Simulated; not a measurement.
System: C₅H₁₁O (charge 0, doublet). It need not be the lowest isomer of its formula. SMILES: CCCCC[O]
Geometry from a B3LYP-D3(BJ)/def2-TZVP optimisation:
```xyz
17

C      3.0999     0.1379    -0.0657
C      1.7720    -0.4236     0.4336
C      0.5603     0.2416    -0.2148
C     -0.7718    -0.3143     0.2801
C     -1.9704     0.3722    -0.3654
O     -3.1975    -0.0912     0.0003
H      3.2029     0.0028    -1.1451
H      3.9473    -0.3555     0.4134
H      3.1770     1.2079     0.1416
H      1.7076    -0.3041     1.5198
H      1.7337    -1.5010     0.2440
H      0.6247     0.1228    -1.3029
H      0.5999     1.3208    -0.0263
H     -0.8473    -0.1945     1.3649
H     -0.8339    -1.3871     0.0776
H     -1.9329     0.2654    -1.4704
H     -1.9392     1.4696    -0.2254
```
Charge 0, spin multiplicity 2.


Quantity: enthalpy of formation at 298 K (from the atomisation energy, B3LYP-D3(BJ)/def2-TZVP harmonic zero-point and thermal terms from the program, and the atoms' enthalpies of formation in the G2/97 table; no spin-orbit terms, and no core term in the frozen-core levels), in kcal/mol. Correlated levels leave the core frozen unless marked. UHF or UKS for open shells. No spin-orbit coupling. Non-relativistic. The coupled-cluster limit lacks core correlation, which all-electron functionals hold. Basis-set limits of correlation are two-point, X^-3; Hartree-Fock from the larger set. [CCSD(T)-MP2]/basis is that difference in the basis named.

```json
[
 {"level": "HF/6-31G", "program": "unnamed code", "enthalpy of formation at 298 K (kcal/mol)": "430.1"}
]
```

Estimate the value at RI-MP2/CBS(cc-pVTZ,cc-pVQZ)+[CCSD(T)-MP2]/cc-pVTZ as computed with an electronic-structure code.

-16.7 kcal/mol
